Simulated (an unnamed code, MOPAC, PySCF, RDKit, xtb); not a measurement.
Complex: CH2O (SMILES C=O) (first 4 atoms) with CH2O (SMILES C=O); geometry from B3LYP-D3(BJ)/def2-TZVP, rigid monomers moved along the line of their centres of mass till C1···O6 is 2.41 Å.
(charge 0, multiplicity 1):
```tsv
atom	x (Å)	y (Å)	z (Å)
C	0.4344	-0.1544	-0.1398
O	-0.1445	0.8975	-0.2220
H	-0.1003	-1.1209	-0.1396
H	1.5356	-0.2159	-0.0809
C	-0.0804	0.6118	2.5951
O	0.4862	-0.3949	2.2607
H	-0.2445	0.8511	3.6614
H	-0.4586	1.3356	1.8516
```

Monomers are frozen at their geometry in the pair; levels with a basis set take the counterpoise correction. Rows marked so take none. RDKit's UFF carries no charges.

Cores are frozen in the correlated methods. CBS(a, b) extrapolates the correlation energy as X⁻³ and adds the Hartree–Fock energy of set b. Rows in 6-31G* carry no dispersion term and start afresh at each structure (6-31G* with six Cartesian d functions). The state reached by PM3 isn't checked.

Codes used: unnamed code; MOPAC for PM3 (differences of heats of formation); PySCF for 6-31G* rows; RDKit for the force fields; xtb for the GFN methods.

The comparison value is -3.06 kcal/mol (MP2/CBS(aug-cc-pVDZ, aug-cc-pVTZ) + ΔCCSD(T)/aug-cc-pVDZ). It is a level with limits of its own, not the exact answer.

Q: Order these levels by how close they come to the comparison value for the interaction energy, closest first: PM3, MMFF94, UFF, BP86/6-31G* (no counterpoise), GFN1-xTB. Give each level's value less the comparison value.

A: BP86/6-31G* (no counterpoise) (-0.52 kcal/mol), GFN1-xTB (-3.19 kcal/mol), MMFF94 (6.64 kcal/mol), PM3 (9.13 kcal/mol), UFF (22.32 kcal/mol)
